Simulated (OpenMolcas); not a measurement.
**One shape, several levels: CH3ClSi (SMILES C[Si]Cl)**

Wanted: a comparison of 5 runs (HF/def2-SVP, B3LYP/def2-SVP, SVWN5/6-311G**, PBE/6-311+G**, PBE0/pcseg-2) of CH3ClSi. 

The results are computed with OpenMolcas 26.06.

1 further run of the same task is left out (set aside as unsound or not needed).

### 1 Starting point

The species is CH3ClSi (6 atoms), meant as a singlet with charge 0. SMILES: `C[Si]Cl`. Geometry: relaxed at PBE0-D4/def2-TZVP.

Bond lengths: C1–Si2 1.887 Å, Si2–Cl3 2.093 Å, C1–H4 1.096 Å, C1–H5 1.093 Å, C1–H6 1.096 Å. Angles: C1–Si2–Cl3 98.3°, Si2–C1–H4 110.2°, Si2–C1–H5 111.6°, Si2–C1–H6 110.2°, H4–C1–H5 109.0°, H4–C1–H6 106.7°, H5–C1–H6 109.0°.

### 2 Energy and gradient at HF/def2-SVP (run 1)

input.xyz reads:

```xyz
6

C     -0.420900     0.376200    -0.177100
Si     0.228200    -0.642100     1.273100
Cl     1.857700    -1.533900     0.308500
H      0.353800     1.065800    -0.531400
H     -1.308700     0.949900     0.100100
H     -0.668100    -0.280000    -1.019400
```

calc.inp reads:

```
* CH3ClSi Hartree-Fock

&GATEWAY
  BasLib=$CurrDir
  Coord=input.xyz
  Basis=def2-SVP
  Group=NoSym

&SEWARD

&SCF
  Thresholds=1e-10 1e-07 1e-07 1e-05
  PrOrbitals=1

&ALASKA
```

The basis set def2-SVP is read from a file made from the Basis Set Exchange's data (not shown).

The run is started by

```bash
$ export MOLCAS_MEM=1860
$ pymolcas calc.inp > calc.log
```

Output:

```text
--- Start Module: gateway ---
[...]
--- Stop Module: gateway /rc=_RC_ALL_IS_WELL_ ---
[...]
      Basis functions           65
[...]
--- Start Module: scf ---
[...]
       Convergence after  13 Iterations
[...]
::    Total SCF energy                               -787.7902021132
[...]
      Total spin, S                                     0.0000000000
[...]
      Total electronic charge=   40.000000
      Total            charge=   -0.000000
[...]
      Dipole Moment (debye):
      Origin of the operator (angstrom)=    0.8293   -0.8380    0.5492
                   X= -1.4087E+00               Y=  1.2256E+00               Z= -4.2374E-01           Total=  1.9147E+00
      Quadrupole Moment (debye*angstrom):
[...]
--- Stop Module: scf /rc=_RC_ALL_IS_WELL_ ---
[...]
--- Start Module: alaska ---
[...]
 *              Molecular gradients               *
 **************************************************
  Irreducible representation: a
 ------------------------------------------------------------------------------------------
                              X                       Y                       Z
 ------------------------------------------------------------------------------------------
  C1                1.43996805805369E-03   -2.20985325736311E-03    3.11412499524089E-03
  SI2               2.98207826499741E-03   -1.85848827085167E-04   -5.76711279947340E-03
  CL3              -5.17091181850304E-03    3.06297240195974E-03    2.40588447028678E-03
  H4                7.58989072435767E-04   -5.47092263403215E-05   -9.19108562418280E-05
  H5               -3.36055202033503E-04    1.66788544069263E-05    6.34622230021975E-04
  H6                3.25931625064335E-04   -6.29239945588278E-04   -2.95608039844186E-04
 ------------------------------------------------------------------------------------------
--- Stop Module: alaska /rc=_RC_ALL_IS_WELL_ ---
[...]
```

It took 3.9 s on 1 thread of Arm Neoverse V1, shared host; peak memory 0.4 GiB.

### 3 Energy and gradient at B3LYP/def2-SVP (run 2)

coord.xyz reads:

```xyz
6

C     -0.420900     0.376200    -0.177100
Si     0.228200    -0.642100     1.273100
Cl     1.857700    -1.533900     0.308500
H      0.353800     1.065800    -0.531400
H     -1.308700     0.949900     0.100100
H     -0.668100    -0.280000    -1.019400
```

run.input reads:

```
&GATEWAY
BasLib=$CurrDir
Coord=coord.xyz
Basis=def2-SVP
Group=NoSym
&SEWARD
GridInput
Grid=UltraFine
End of Grid
&SCF
KSDFT=B3LYP
Thresholds=1e-10 1e-07 1e-07 1e-05
PrOrbitals=1 2
&ALASKA
```

The basis set def2-SVP is read from a file made from the Basis Set Exchange's data (not shown).

The run is started by

```bash
$ export MOLCAS_MEM=1860
$ pymolcas run.input > run.log
```

Output:

```text
--- Start Module: gateway ---
[...]
--- Stop Module: gateway /rc=_RC_ALL_IS_WELL_ ---
[...]
      Basis functions           65
[...]
--- Start Module: scf ---
[...]
       Convergence after  13 Iterations
[...]
::    Total KS-DFT energy                            -789.3788105740
[...]
      Total spin, S                                     0.0000000000
[...]
      Total electronic charge=   40.000000
      Total            charge=   -0.000000
[...]
      Dipole Moment (debye):
      Origin of the operator (angstrom)=    0.8293   -0.8380    0.5492
                   X= -1.1166E+00               Y=  1.0389E+00               Z= -5.2206E-01           Total=  1.6121E+00
      Quadrupole Moment (debye*angstrom):
[...]
--- Stop Module: scf /rc=_RC_ALL_IS_WELL_ ---
[...]
--- Start Module: alaska ---
[...]
 *              Molecular gradients               *
 **************************************************
  Irreducible representation: a
 ------------------------------------------------------------------------------------------
                              X                       Y                       Z
 ------------------------------------------------------------------------------------------
  C1                4.91827507408615E-04   -9.78849664843295E-05   -7.21728037329061E-04
  SI2               4.14763292317488E-03    1.28233840576364E-04   -9.09458480889036E-03
  CL3              -7.39824483898843E-03    4.31663418265416E-03    3.63161978058546E-03
  H4               -4.00270129227787E-03   -4.07689509749787E-03    2.32893856679883E-03
  H5                5.18876463877982E-03   -3.53548828217409E-03   -1.14163978458359E-03
  H6                1.57272106182416E-03    3.26540032300038E-03    4.99739428341162E-03
 ------------------------------------------------------------------------------------------
--- Stop Module: alaska /rc=_RC_ALL_IS_WELL_ ---
[...]
```

It took 16 s on 1 thread of Arm Neoverse V1, shared host; peak memory 0.4 GiB.

Runs 3 to 4 aren't shown in full; the table further down has their settings and results.

### 4 Energy and gradient at PBE0/pcseg-2 (run 5)

mol.input reads:

```
&gateway
 baslib=$CurrDir
 coord
 6
 bohr
 C     -0.79538573     0.71091497    -0.33467050
 Si     0.43123550    -1.21339314     2.40581033
 Cl     3.51054422    -2.89865090     0.58298051
 H      0.66858510     2.01407010    -1.00420046
 H     -2.47308458     1.79505085     0.18916159
 H     -1.26252602    -0.52912331    -1.92638681
 basis=pcseg-2
 group=NoSym

&seward
 gridinput
 Grid=UltraFine
 End of Grid

&scf
 ksdft=PBE0
 thresholds=1e-10 1e-07 1e-07 1e-05
 prorbitals=1 1

&alaska
```

The basis set pcseg-2 is read from a file made from the Basis Set Exchange's data (not shown).

The run is started by

```bash
$ export MOLCAS_MEM=1860
$ pymolcas mol.input > mol.log
```

Output:

```text
--- Start Module: gateway ---
[...]
--- Stop Module: gateway /rc=_RC_ALL_IS_WELL_ ---
[...]
      Basis functions          140
[...]
--- Start Module: scf ---
[...]
       Convergence after  13 Iterations
[...]
::    Total KS-DFT energy                            -789.3378709422
[...]
      Total spin, S                                     0.0000000000
[...]
      Total electronic charge=   40.000000
      Total            charge=   -0.000000
[...]
      Dipole Moment (debye):
      Origin of the operator (angstrom)=    0.8293   -0.8380    0.5492
                   X= -1.3861E+00               Y=  1.2117E+00               Z= -4.3293E-01           Total=  1.8912E+00
      Quadrupole Moment (debye*angstrom):
[...]
--- Stop Module: scf /rc=_RC_ALL_IS_WELL_ ---
[...]
--- Start Module: alaska ---
[...]
 *              Molecular gradients               *
 **************************************************
  Irreducible representation: a
 ------------------------------------------------------------------------------------------
                              X                       Y                       Z
 ------------------------------------------------------------------------------------------
  C1                2.49466809722154E-04   -9.17989252315898E-05   -2.28912502631573E-04
  SI2              -7.98686497187617E-05   -9.68696929084523E-05    4.31802555478811E-04
  CL3               1.59530601635538E-05    5.75905618518391E-05   -2.01273357492759E-04
  H4                4.38067023795341E-04    2.72489495158013E-04    8.02798263421778E-06
  H5               -5.20661686072899E-04    3.00741902786505E-04    2.35760264797769E-04
  H6               -1.02956558031053E-04   -4.42153341673635E-04   -2.45404942767813E-04
 ------------------------------------------------------------------------------------------
--- Stop Module: alaska /rc=_RC_ALL_IS_WELL_ ---
[...]
```

It took 68 s on 1 thread of Arm Neoverse V1, shared host; peak memory 1.1 GiB.

### 5 The series

| run | level | integration grid | energy (Eh) | dipole moment (D) | HOMO energy (eV) | LUMO energy (eV) | wall time |
| --- | --- | --- | --- | --- | --- | --- | --- |
| 1 | HF/def2-SVP | – | -787.790202 | 1.91 | -9.07 | 0.82 | 3.9 s |
| 2 | B3LYP/def2-SVP | UltraFine | -789.378811 | 1.61 | -6.37 | -2.56 | 16 s |
| 3 | SVWN5/6-311G** | UltraFine | -786.627023 | 2.08 | -5.78 | -3.61 | 17 s |
| 4 | PBE/6-311+G** | UltraFine | -789.245765 | 1.89 | -5.72 | -3.47 | 29 s |
| 5 | PBE0/pcseg-2 | UltraFine | -789.337871 | 1.89 | -6.73 | -2.58 | 68 s |

### 6 Results

| quantity | value |
| --- | --- |
| run 5: total energy | -789.33787 Eh |
| run 5: dipole moment | 1.89 D |
| run 5: HOMO energy | -6.73 eV |
| run 5: LUMO energy | -2.58 eV |
| run 5: HOMO–LUMO gap | 4.15 eV |
| run 5: largest force on an atom | 0.033 eV/Å |

What this shows: The dipole moment (its size) runs from 1.61 D (B3LYP/def2-SVP) to 2.08 D (SVWN5/6-311G**). The two ends differ in method and basis. The HOMO–LUMO gap runs from 2.17 eV (SVWN5/6-311G**) to 9.89 eV (HF/def2-SVP). Totals of different functionals can't be ranked against each other. All runs together took 2.2 min, the longest 68 s.
